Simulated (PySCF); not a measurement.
Method: delta-SCF UKS SCAN, pcX-2 on the ionised atom, pcseg-1 elsewhere, spin-free X2C (PySCF). Geometries: GFN2-xTB; isolated species, one conformer each. Values against the vacuum level.

Question: Rank by computed C 1s binding energy, lowest first.
A. Carbon in `[SiH3]C[SiH3]`
B. C1 in `[CH3:1][O:2][C:3](=[O:4])[O:5][CH3:6]`
C. C2 in `[CH2:1]=[C:2]([F:3])[F:4]`
D. C2 in `[CH2:1]=[CH:2][CH2:3][SiH2:4][F:5]`
E. Carbon in `F/C=C/F`
F. C1 in `[CH3:1][Si@@H:2]1[CH2:3][C@@H:4]1[F:5]`

Answer: A (289.92 eV), F (290.51 eV), D (290.81 eV), B (292.76 eV), E (293.42 eV), C (295.93 eV).

From the lowest up, the atoms are bonded to: 2 H and 2 Si (289.92); 3 H and Si (290.51); C (double bond), C and H (290.81); O and 3 H (292.76); F, C (double bond) and H (293.42); 2 F and C (double bond) (295.93).

Question: Rank by computed F 1s binding energy, lowest first.
A. Fluorine in `C(=C\F)/F`
B. Fluorine in `C=CC[SiH2]F`
C. Fluorine in `FC(=C)F`

Answer: B (692.08 eV), A (693.72 eV), C (694.26 eV).

From the lowest up, the atoms are bonded to: Si (692.08); C (693.72); C (694.26).

Cost: 6 timed runs behind this (inputs of 6 to 12 atoms) took 4.5 to 82 s of wall time each (median 24 s), on one thread of Arm Neoverse N1 (where recorded). Some hosts were shared with other jobs.
